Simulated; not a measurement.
Input:

```yaml
crystal:
  periodic: [false, false, false]
  atoms:
    - { symbol: Al, position_ang: [-0.008411, 0.095833, 0.009338] }
    - { symbol: H, position_ang: [0.040573, -0.166048, 1.760112] }
    - { symbol: H, position_ang: [1.340783, 0.453253, -0.746101] }
    - { symbol: C, position_ang: [-1.708429, -0.013167, -0.982184] }
    - { symbol: H, position_ang: [-2.496655, -0.532667, -0.431484] }
    - { symbol: H, position_ang: [-2.076782, 0.996405, -1.200839] }
    - { symbol: H, position_ang: [-1.578091, -0.514013, -1.946952] }
    - { symbol: H, position_ang: [0.051311, -0.319596, 2.842411] }
magnetization:
  spin_polarized: true
  initial_magnetization: 1
basis:
  gaussian: { orbitals: def2-SVP }
hamiltonian:
  xc: hf
md:
  timestep: 0.5
  n_steps: 200
  ensemble: nve
  temperature: 300.0
  initial_velocities: maxwell_boltzmann
  seed: 6916
```

Launched with:

```bash
$ dft run input.yaml --threads 1 --pin off --max-ram 2048MiB --backend cpu --events-out ev --progress --plain --runs-dir out
```

Hardware: 1 thread of Arm Neoverse V2, with other jobs on the host.

Q: Roughly how long does this run take, and how much memory?

A: 90 s, with a peak of 0.11 GiB, for 201 ionic steps.
